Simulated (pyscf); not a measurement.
This saddle point was located with ωB97X-D3(BJ)/def2-SVP in PySCF.

```
C
H 1 1.0981
C 1 1.5023 2 115.91
H 3 1.0979 1 110.63 2 175.73
H 3 1.0982 4 109.25 1 120.47
H 1 1.3194 2 101.89 3 110.09
Cl 6 1.5044 1 165.76 2 -101.83
Cl 1 1.7258 2 112.02 6 113.76
Cl 3 1.7831 4 108.49 5 118.10
```
Charge 0, spin multiplicity 2.

Surface: doublet, charge 0. Lowest wavenumbers (cm⁻¹): 1024i, 70, 88, 116, 238.

Q: Name the species on either side of this saddle.

A: `[Cl][CH2][CH2][Cl]` + `[Cl]` [doublet] ⇌ `[Cl][CH][CH2][Cl]` [doublet] + `[ClH]`, a hydrogen abstraction read from left to right: C–H broken and Cl–H formed. At ωB97M-D3(BJ)/def2-TZVP it lies +0.11 eV from the left side and +0.21 eV from the right (each side as separated species at their lowest minima found). This is the saddle that the search found; another between the same sides may lie lower. The angle at the transferred H is 166°. Left out: zero-point energy, which lowers this saddle relative to the left side by more than the barrier given, and the spin-orbit lowering of Cl.
